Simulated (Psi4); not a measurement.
# C2H4 (SMILES [CH2][CH2]): UM06-2X/3ZaPa-NR (sweep point 2), part 2 of 2

Psi4 1.11. Earlier steps stand in the parts before.

### Step 3. The distorted shape at the same level

File calc.in:

```
memory 1.6 GB

molecule mol {
  0 3
  C     -0.314012    -0.527381    -0.100942
  C      0.015538     0.837849     0.090748
  H     -1.333972    -0.855741    -0.237672
  H      0.588590    -1.457930    -0.094630
  H      0.242658     1.494049    -0.736822
  H      0.049148     1.284499     1.074058
  units angstrom
  symmetry c1
}

set globals {
  basis                3ZaPa-NR
  reference            uks
  puream               true
  scf_type             pk
  dft_radial_points    99
  dft_spherical_points 590
  maxiter              150
}

E, wfn = energy("m06-2x", return_wfn=True)
```

Started as:

```bash
$ psi4 -i calc.in -o calc.out -n 1
```

calc.out:

```text
Psi4 1.11 release

   => Loading Basis Set <=

    Name: 3ZAPA-NR
    Role: ORBITAL
    Keyword: BASIS

         ---------------------------------------------------------
                                   SCF
                              UKS Reference
                        1 Threads,   1525 MiB Core
         ---------------------------------------------------------

  ==> Geometry <==

    Molecular point group: c1
    Full point group: C1

    Geometry (in Angstrom), charge = 0, multiplicity = 3:

       Center              X                  Y                   Z               Mass
    ------------   -----------------  -----------------  -----------------  -----------------
         C           -0.169929733810    -0.677004123373    -0.096755416047    12.000000000000
         C            0.159620266190     0.688225876627     0.094934583953    12.000000000000
         H           -1.189889733810    -1.005364123373    -0.233485416047     1.007825032230
         H            0.732672266190    -1.607553123373    -0.090443416047     1.007825032230
         H            0.386740266190     1.344425876627    -0.732635416047     1.007825032230
         H            0.193230266190     1.134875876627     1.078244583953     1.007825032230

  Running in c1 symmetry.

  Rotational constants: A =      4.49458  B =      0.81539  C =      0.80129 [cm^-1]
  Rotational constants: A = 134744.21731  B =  24444.67242  C =  24022.20628 [MHz]
  Nuclear repulsion =   31.660321405062703

  Charge       = 0
  Multiplicity = 3
  Electrons    = 16
  Nalpha       = 9
  Nbeta        = 7

  ==> Algorithm <==

  SCF Algorithm Type is PK.
  DIIS enabled.
  MOM disabled.
  Fractional occupation disabled.
  Guess Type is SAD.
  Energy threshold   = 1.00e-06
  Density threshold  = 1.00e-06
  Integral threshold = 1.00e-12

  ==> Primary Basis <==

  Basis Set: 3ZAPA-NR
    Blend: 3ZAPA-NR
    Number of shells: 58
    Number of basis functions: 150
    Number of Cartesian functions: 166
    Spherical Harmonics?: true
    Max angular momentum: 3

  ==> DFT Potential <==

   => LibXC <=

    Version 7.1.2

   => Composite Functional: M06-2X <=

    Deriv               =              1
    GGA                 =           TRUE
    Meta                =           TRUE

    Exchange Hybrid     =           TRUE
    MP2 Hybrid          =          FALSE

   => Exchange Functionals <=

    1.0000   XC_HYB_MGGA_X_M06_2X

   => Exact (HF) Exchange <=

    0.5400               HF

   => Correlation Functionals <=

    1.0000   XC_MGGA_C_M06_2X

   => LibXC Density Thresholds  <==

    XC_MGGA_C_M06_2X:  1.00E-12
    XC_HYB_MGGA_X_M06_2X:  1.00E-15

   => Molecular Quadrature <=

    Radial Scheme          =       TREUTLER
    Pruning Scheme         =           NONE
    Nuclear Scheme         =       TREUTLER

    Blocking Scheme        =         OCTREE
    BS radius alpha        =              1
    Pruning alpha          =              1
    Radial Points          =             99
    Spherical Points       =            590
    Total Points           =         338649
    Total Blocks           =           2449
    Max Points             =            256
    Max Functions          =            150
    Weights Tolerance      =       1.00E-15

  ==> Integral Setup <==

  Using integral reordering PK algorithm.
  Sizing the integral batches needed.
  Building batch lookup table.
   Calculation information:
      Number of atoms:                   6
      Number of AO shells:              58
      Number of primitives:            116
      Number of atomic orbitals:       166
      Number of basis functions:       150

      Integral cutoff                 1.00e-12
      Number of threads:                 1

	Batch   1 pq = [       0,   11325] index = [             0,64133475] size =     64133475
  Task number: 3
  Buffer size: 30375000
  Buffer per thread: 2
  We computed 1602854 shell quartets total.
  Whereas there are 1464616 unique shell quartets.
     9.44 percent of shell quartets recomputed by reordering.

  ==> DiskJK: Disk-Based J/K Matrices <==

    J tasked:                  Yes
    K tasked:                  Yes
    wK tasked:                  No
    Memory [MiB]:             1029
    Schwarz Cutoff:          1E-12

  Cached 3.2% of DFT collocation blocks in 0.092 [GiB].

  Minimum eigenvalue in the overlap matrix is 4.8545568395E-05.
  Reciprocal condition number of the overlap matrix is 4.1134389123E-06.
    Using symmetric orthogonalization.

  ==> Pre-Iterations <==

  SCF Guess: Superposition of Atomic Densities via on-the-fly atomic UHF (no occupation information).

   -------------------------
    Irrep   Nso     Nmo
   -------------------------
     A        150     150
   -------------------------
    Total     150     150
   -------------------------

  ==> Iterations <==

                        Total Energy        Delta E     RMS |[F,P]|

   @UKS iter SAD:   -77.75314450719840   -7.77531e+01   0.00000e+00
   @UKS iter   1:   -78.26409962188932   -5.10955e-01   3.78833e-03 DIIS/ADIIS
   @UKS iter   2:   -78.30992636322455   -4.58267e-02   3.30796e-03 DIIS/ADIIS
   @UKS iter   3:   -78.44574119261411   -1.35815e-01   1.98587e-04 DIIS/ADIIS
   @UKS iter   4:   -78.44704572539794   -1.30453e-03   7.59334e-05 DIIS
   @UKS iter   5:   -78.44720646955058   -1.60744e-04   3.98845e-05 DIIS
   @UKS iter   6:   -78.44723983183697   -3.33623e-05   1.16540e-05 DIIS
   @UKS iter   7:   -78.44724446137539   -4.62954e-06   3.40172e-06 DIIS
   @UKS iter   8:   -78.44724494119551   -4.79820e-07   1.06869e-06 DIIS
   @UKS iter   9:   -78.44724499496122   -5.37657e-08   2.38094e-07 DIIS
  Energy and wave function converged.

  ==> Post-Iterations <==

   Electrons on quadrature grid:
      Nalpha   =    9.0000000856 ; deviation = 8.555e-08
      Nbeta    =    7.0000000662 ; deviation = 6.619e-08
      Ntotal   =   16.0000001517 ; deviation = 1.517e-07

   @Spin Contamination Metric:   6.447845799E-03
   @S^2 Expected:                2.000000000E+00
   @S^2 Observed:                2.006447846E+00
   @S   Expected:                1.000000000E+00
   @S   Observed:                1.000000000E+00

    Orbital Energies [Eh]
    ---------------------

    Alpha Occupied:

       1A    -10.567548     2A    -10.552041     3A     -0.864246
       4A     -0.680768     5A     -0.516326     6A     -0.503342
       7A     -0.475399     8A     -0.267516     9A     -0.266365

    Alpha Virtual:

      10A     -0.002525    11A      0.009660    12A      0.015995
      13A      0.016833    14A      0.073229    15A      0.082999
      16A      0.085299    17A      0.088436    18A      0.109059
      19A      0.119556    20A      0.120439    21A      0.128506
      22A      0.180864    23A      0.199833    24A      0.208671
      25A      0.228202    26A      0.228858    27A      0.261358
      28A      0.284016    29A      0.285755    30A      0.327380
      31A      0.330741    32A      0.353323    33A      0.359662
      34A      0.359972    35A      0.369515    36A      0.389951
      37A      0.403081    38A      0.404253    39A      0.419560
      40A      0.432754    41A      0.433899    42A      0.442464
      43A      0.444726    44A      0.459912    45A      0.462101
      46A      0.491795    47A      0.511503    48A      0.548647
      49A      0.618098    50A      0.643723    51A      0.647107
      52A      0.760447    53A      0.794385    54A      0.836648
      55A      0.844984    56A      0.860437    57A      0.864073
      58A      0.889235    59A      0.891610    60A      0.981282
      61A      1.009550    62A      1.081996    63A      1.093069
      64A      1.107730    65A      1.165487    66A      1.170742
      67A      1.212723    68A      1.245879    69A      1.265892
      70A      1.308146    71A      1.314436    72A      1.350977
      73A      1.494499    74A      1.526931    75A      1.538130
      76A      1.547982    77A      1.606250    78A      1.653858
      79A      1.657177    80A      1.733965    81A      1.763226
      82A      1.957369    83A      2.516601    84A      2.524392
      85A      2.603297    86A      2.711326    87A      2.734425
      88A      2.803063    89A      2.816723    90A      2.894916
      91A      2.904991    92A      2.917999    93A      2.985660
      94A      3.014023    95A      3.035351    96A      3.081727
      97A      3.103183    98A      3.107392    99A      3.114406
     100A      3.200407   101A      3.223441   102A      3.278845
     103A      3.284458   104A      3.318891   105A      3.369288
     106A      3.433242   107A      3.440507   108A      3.454780
     109A      3.498943   110A      3.513840   111A      3.582997
     112A      3.621505   113A      3.637907   114A      3.682864
     115A      3.691978   116A      3.784056   117A      3.789551
     118A      3.868317   119A      3.900761   120A      3.995408
     121A      4.240693   122A      4.269666   123A      4.325308
     124A      4.369558   125A      4.380237   126A      4.399557
     127A      4.468057   128A      4.473919   129A      4.495908
     130A      4.552109   131A      4.576393   132A      4.605557
     133A      4.628556   134A      4.801709   135A      4.856505
     136A      4.885521   137A      4.996253   138A      5.015515
     139A      5.093259   140A      5.136365   141A      5.162324
     142A      5.422480   143A      5.534680   144A      5.707050
     145A      5.805404   146A      5.839925   147A      6.072327
     148A      6.195397   149A     10.669658   150A     12.511851

    Beta Occupied:

       1A    -10.560900     2A    -10.545811     3A     -0.810504
       4A     -0.634618     5A     -0.483122     6A     -0.476505
       7A     -0.442013

    Beta Virtual:

       8A     -0.033382     9A     -0.028616    10A      0.004390
      11A      0.021921    12A      0.029738    13A      0.032075
      14A      0.073633    15A      0.085111    16A      0.099680
      17A      0.103540    18A      0.106722    19A      0.120257
      20A      0.121834    21A      0.123036    22A      0.160044
      23A      0.177505    24A      0.195138    25A      0.218077
      26A      0.221697    27A      0.257024    28A      0.270768
      29A      0.282294    30A      0.318449    31A      0.321263
      32A      0.345006    33A      0.352682    34A      0.354045
      35A      0.362345    36A      0.370762    37A      0.371168
      38A      0.385453    39A      0.391873    40A      0.393752
      41A      0.406224    42A      0.406989    43A      0.425777
      44A      0.439740    45A      0.445246    46A      0.491396
      47A      0.496753    48A      0.512930    49A      0.583220
      50A      0.613756    51A      0.620322    52A      0.739415
      53A      0.777754    54A      0.823980    55A      0.835524
      56A      0.855144    57A      0.862231    58A      0.890166
      59A      0.892325    60A      0.975941    61A      0.984743
      62A      1.084547    63A      1.098162    64A      1.104291
      65A      1.145960    66A      1.167962    67A      1.204216
      68A      1.251706    69A      1.265033    70A      1.311038
      71A      1.314385    72A      1.360436    73A      1.491808
      74A      1.525748    75A      1.540043    76A      1.554460
      77A      1.601396    78A      1.651180    79A      1.659858
      80A      1.746195    81A      1.763715    82A      1.983087
      83A      2.529998    84A      2.534298    85A      2.608808
      86A      2.714166    87A      2.786945    88A      2.856660
      89A      2.871457    90A      2.946705    91A      2.948208
      92A      2.955131    93A      3.036846    94A      3.049244
      95A      3.087030    96A      3.125789    97A      3.131829
      98A      3.164302    99A      3.164833   100A      3.245822
     101A      3.266971   102A      3.316354   103A      3.356023
     104A      3.359869   105A      3.423192   106A      3.498489
     107A      3.499336   108A      3.506144   109A      3.548693
     110A      3.565092   111A      3.626526   112A      3.660032
     113A      3.663428   114A      3.710170   115A      3.731030
     116A      3.816299   117A      3.819612   118A      3.887669
     119A      3.912754   120A      4.012301   121A      4.275963
     122A      4.309862   123A      4.367974   124A      4.396421
     125A      4.404076   126A      4.411905   127A      4.470733
     128A      4.476572   129A      4.513931   130A      4.583356
     131A      4.607259   132A      4.628595   133A      4.674936
     134A      4.833955   135A      4.874388   136A      4.957453
     137A      5.036062   138A      5.058802   139A      5.138664
     140A      5.176691   141A      5.234580   142A      5.479447
     143A      5.602061   144A      5.777204   145A      5.874117
     146A      5.933466   147A      6.169167   148A      6.287019
     149A     10.697228   150A     12.543054

    Final Occupation by Irrep:
              A
    DOCC [     7 ]
    SOCC [     2 ]
    NA   [     9 ]
    NB   [     7 ]

  @UKS Final Energy:   -78.44724499496122

   => Energetics <=

    Nuclear Repulsion Energy =             31.6603214050627031
    One-Electron Energy =                -166.7427409799855980
    Two-Electron Energy =                  62.4965418289468815
    DFT Exchange-Correlation Energy =      -5.8613672489852355
    Empirical Dispersion Energy =           0.0000000000000000
    VV10 Nonlocal Energy =                  0.0000000000000000
    Total Energy =                        -78.4472449949612383

  UHF NO Occupations:
  HONO-2 :    7  A 1.9987989
  HONO-1 :    8  A 1.0000000
  HONO-0 :    9  A 1.0000000
  LUNO+0 :   10  A 0.0012011
  LUNO+1 :   11  A 0.0006667
  LUNO+2 :   12  A 0.0006289
  LUNO+3 :   13  A 0.0005517

Computation Completed

Properties will be evaluated at   0.000000,   0.000000,   0.000000 [a0]

Properties computed using the SCF density matrix

 Multipole Moments:

 ------------------------------------------------------------------------------------
     Multipole            Electronic (a.u.)      Nuclear  (a.u.)        Total (a.u.)
 ------------------------------------------------------------------------------------

 L = 1.  Multiply by 2.5417464519 to convert [e a0] to [Debye]
 Dipole X            :         -0.1387147            0.1150773           -0.0236374
 Dipole Y            :          0.1779992           -0.1252604            0.0527388
 Dipole Z            :         -0.0104893            0.0203247            0.0098353
 Magnitude           :                                                    0.0586246

 ------------------------------------------------------------------------------------

	total time  =        142 seconds =       2.37 minutes

    Psi4 run time: 0:02:21.74
```

Wall time 2.4 min (1 thread of Intel Xeon Platinum 8175M at 2.50GHz (Skylake/Cascade Lake), shared host); peak memory 1.3 GiB.

### Step 4. Results

The summary covers parts 1 to 2.

Level: UM06-2X/3ZaPa-NR (sweep point 2).

```
                                                         quantity         value
                                        first shape: total energy  -78.46658 Eh
                                       first shape: dipole moment        0.02 D
                  first shape: HOMO energy (highest over α and β)      -7.26 eV
                   first shape: LUMO energy (lowest over α and β)      -0.80 eV
                                                first shape: ⟨S²⟩         2.006
                                    distorted shape: total energy  -78.44724 Eh
                                   distorted shape: dipole moment        0.15 D
              distorted shape: HOMO energy (highest over α and β)      -7.25 eV
               distorted shape: LUMO energy (lowest over α and β)      -0.91 eV
                                            distorted shape: ⟨S²⟩         2.006
energy change with the C1–H4 bond stretched from 1.080 to 1.296 Å      0.526 eV
```

What this shows: With the C1–H4 bond stretched from 1.080 to 1.296 Å the energy rises by 0.53 eV (50.8 kJ/mol). The first shape isn't relaxed at this level, so the change isn't measured from a minimum.
